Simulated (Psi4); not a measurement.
**C3H3N (Z-propargylimine): B3LYP/aug-cc-pVDZ (sweep point 4)**

What is the vertical ionisation energy of C3H3N (Z-propargylimine) at B3LYP/aug-cc-pVDZ (sweep point 4)? Input form: a Python script.

Program for the calculation: Psi4 1.11.

### Step 1. The structure to begin with

The species is C3H3N (7 atoms), meant as a singlet with charge 0. As SMILES, `[H]/N=C\C#C`. The shape is that of a PBE0-D4/def2-TZVP optimisation.

Bond lengths: N2–C3 1.269 Å, C3–C4 1.430 Å, C4–C5 1.202 Å, H1–N2 1.021 Å, C3–H6 1.092 Å, C5–H7 1.065 Å. Angles: N2–C3–C4 126.0°, C3–C4–C5 179.5°, N2–C3–H6 118.1°, C4–C3–H6 115.9°, H1–N2–C3 110.5°, C4–C5–H7 179.6°.

### Step 2. The energy at B3LYP/aug-cc-pVDZ (sweep point 4)

The input, c3h3n.py:

```python
import psi4

psi4.set_memory('1600 MB')
psi4.set_num_threads(1)
psi4.core.set_output_file('output.dat', False)

molecule = psi4.geometry("""
0 1
H      0.042980    -1.921630     0.276790
N      0.571870    -1.414880     0.988450
C      0.520410    -0.165300     0.774280
C     -0.170650     0.476280    -0.301020
C     -0.748370     1.024920    -1.201350
H      1.046470     0.497080     1.464630
H     -1.262700     1.503530    -2.001770
symmetry c1
""")

psi4.set_options({
    'puream': True,
    'scf_type': 'pk',
    'dft_radial_points': 99,
    'dft_spherical_points': 590,
})

result, w = psi4.energy('b3lyp/aug-cc-pVDZ', molecule=molecule, return_wfn=True)
print(f'b3lyp/aug-cc-pVDZ energy: {result:.10f} Eh')
```

The run is started by

```sh
$ python c3h3n.py
```

output.dat (excerpt; [...] marks lines left out):

```text
[...]
  Running in c1 symmetry.
[...]
  Nuclear repulsion =   90.646063276904499
[...]
  Multiplicity = 1
[...]
  Nalpha       = 14
  Nbeta        = 14
[...]
    Number of basis functions: 119
[...]
   @RKS iter   1:  -170.47725690999485   -4.70163e-01   6.35261e-03 DIIS/ADIIS
[...]
   @RKS iter   9:  -170.79953564416709   -2.56168e-08   6.23265e-07 DIIS
[...]
    Orbital Energies [Eh]
    ---------------------
    Doubly Occupied:
       1A    -14.344865     2A    -10.266323     3A    -10.219023
       4A    -10.216250     5A     -0.934760     6A     -0.787403
       7A     -0.670914     8A     -0.571261     9A     -0.529287
      10A     -0.462104    11A     -0.385161    12A     -0.315353
      13A     -0.296327    14A     -0.291870
[...]
  @RKS Final Energy:  -170.79953564416709
   => Energetics <=
    Nuclear Repulsion Energy =             90.6460632769044992
    One-Electron Energy =                -408.2210974977238607
    Two-Electron Energy =                 166.3576548915819160
    DFT Exchange-Correlation Energy =     -19.5821563149296587
    Empirical Dispersion Energy =           0.0000000000000000
    VV10 Nonlocal Energy =                  0.0000000000000000
    Total Energy =                       -170.7995356441670936
[...]
 Multipole Moments:
 ------------------------------------------------------------------------------------
     Multipole            Electronic (a.u.)      Nuclear  (a.u.)        Total (a.u.)
 ------------------------------------------------------------------------------------
 L = 1.  Multiply by 2.5417464519 to convert [e a0] to [Debye]
 Dipole X            :         -0.0555549           -0.3256763           -0.3812312
 Dipole Y            :          0.2677320            0.2743082            0.5420402
 Dipole Z            :         -0.1106865           -0.5034779           -0.6141644
 Magnitude           :                                                    0.9035169
[...]
```

The script printed:

```text
b3lyp/aug-cc-pVDZ energy: -170.7995356442 Eh
```

Run time: 30 s. Hardware: 1 thread of Intel Xeon at 2.70GHz, shared host; peak memory 0.74 GiB.

### Step 3. The doublet cation

The input, job.py:

```python
import psi4

psi4.set_memory('1600 MB')
psi4.set_num_threads(1)
psi4.core.set_output_file('c3h3n.out', False)

m = psi4.geometry("""
1 2
H      0.042980    -1.921630     0.276790
N      0.571870    -1.414880     0.988450
C      0.520410    -0.165300     0.774280
C     -0.170650     0.476280    -0.301020
C     -0.748370     1.024920    -1.201350
H      1.046470     0.497080     1.464630
H     -1.262700     1.503530    -2.001770
units angstrom
symmetry c1
""")

options = {'basis': 'aug-cc-pVDZ', 'reference': 'uks', 'puream': True, 'scf_type': 'pk', 'dft_radial_points': 99, 'dft_spherical_points': 590, 'maxiter': 100}
psi4.set_options(options)

result, w = psi4.energy("b3lyp", return_wfn=True)
print(f'b3lyp energy: {result:.10f} Eh')
```

The run is started by

```sh
$ python job.py
```

c3h3n.out (excerpt; [...] marks lines left out):

```text
[...]
  Running in c1 symmetry.
[...]
  Nuclear repulsion =   90.646063276904499
[...]
  Multiplicity = 2
[...]
  Nalpha       = 14
  Nbeta        = 13
[...]
    Number of basis functions: 119
[...]
   @UKS iter   1:  -170.22044157162387   -2.13348e-01   4.65180e-03 ADIIS/DIIS
[...]
   @UKS iter  13:  -170.41502401906718   -2.39430e-08   4.02606e-07 DIIS
[...]
   @S^2 Observed:                7.614721088E-01
[...]
    Orbital Energies [Eh]
    ---------------------
    Alpha Occupied:
       1A    -14.684326     2A    -10.543635     3A    -10.481406
       4A    -10.472952     5A     -1.237918     6A     -1.045232
       7A     -0.936164     8A     -0.843896     9A     -0.769705
      10A     -0.745068    11A     -0.657763    12A     -0.633070
      13A     -0.561222    14A     -0.553056
    Alpha Virtual:
      15A     -0.327321    16A     -0.230299    17A     -0.170918
      18A     -0.154278    19A     -0.144313    20A     -0.122520
      21A     -0.104990    22A     -0.100909    23A     -0.088955
      24A     -0.071727    25A     -0.062422    26A     -0.056513
[...]
  @UKS Final Energy:  -170.41502401906718
   => Energetics <=
    Nuclear Repulsion Energy =             90.6460632769044992
    One-Electron Energy =                -400.6871897952888730
    Two-Electron Energy =                 158.9338394134034047
    DFT Exchange-Correlation Energy =     -19.3077369140862096
    Empirical Dispersion Energy =           0.0000000000000000
    VV10 Nonlocal Energy =                  0.0000000000000000
    Total Energy =                       -170.4150240190671752
[...]
 Multipole Moments:
 ------------------------------------------------------------------------------------
     Multipole            Electronic (a.u.)      Nuclear  (a.u.)        Total (a.u.)
 ------------------------------------------------------------------------------------
 L = 1.  Multiply by 2.5417464519 to convert [e a0] to [Debye]
 Dipole X            :          0.1148757           -0.3256763           -0.2108006
 Dipole Y            :         -0.2491063            0.2743082            0.0252019
 Dipole Z            :          0.1945536           -0.5034779           -0.3089242
 Magnitude           :                                                    0.3748416
[...]
```

On the terminal:

```text
b3lyp energy: -170.4150240191 Eh
```

Wall time 62 s (1 thread of Intel Xeon at 2.70GHz, shared host); peak memory 0.74 GiB.

### Step 4. What came out

Level: B3LYP/aug-cc-pVDZ (sweep point 4).

```
                                          quantity          value
                       singlet C3H3N: total energy  -170.79954 Eh
                      singlet C3H3N: dipole moment         2.30 D
                        singlet C3H3N: HOMO energy       -7.94 eV
                        singlet C3H3N: LUMO energy       -1.87 eV
                      singlet C3H3N: HOMO–LUMO gap        6.07 eV
                      doublet cation: total energy  -170.41502 Eh
doublet cation: HOMO energy (highest over α and β)      -14.71 eV
 doublet cation: LUMO energy (lowest over α and β)      -12.99 eV
                              doublet cation: ⟨S²⟩          0.761
vertical ionisation energy (to the doublet cation)      10.463 eV
```

In words: The vertical ionisation energy comes to 10.46 eV (1010 kJ/mol). The negative HOMO energy of the first species, 7.94 eV, lies 2.52 eV below that difference.
